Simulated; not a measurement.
Input (CAM-B3LYP/def2-TZVPD):

Input:
```yaml
crystal:
  periodic: [false, false, false]
  atoms:
    - {symbol: Be, position_ang: [0.00000000, 0.00000000, 0.00000000]}
basis:
  gaussian:
    orbitals: def2-TZVPD
hamiltonian:
  xc: {name: CAM-B3LYP}
magnetization: {spin_polarized: true, initial_magnetization: 2}
scf: {lower_state_search: full}
```

Output:

```
Functional definition: CAM-B3LYP
integrals: 0.00 GiB planned
140 factors; their error is unknown
integrals: 0.03 GiB planned
55 factors; integrals over basis functions are off by at most 1.5e-4 eV
mean field: 0.05 GiB planned
mean field evaluation 1: about -395.9237 eV, gradient 2.4e0 eV
mean field evaluation 2: about -396.0944 eV, gradient 7.7e-1 eV
mean field evaluation 4: about -396.1251 eV, gradient 2.3e-1 eV
mean field evaluation 8: about -396.1240 eV, gradient 3.1e-4 eV
mean field evaluation 16: about -396.1138 eV, gradient 2.6e-1 eV
mean field -396.12398595 eV, -14.5572879812 hartree, gradient 2.1e-5 eV, S^2 2.000002; 1 other end points of the search recorded, 0 dependent functions left out
reference -396.12407870 eV, -14.5572913897 hartree; 3, 1 occupied and 19, 21 virtual orbitals, 140 factors
Total energy: -396.12407870 eV, -14.5572913897 hartree
```
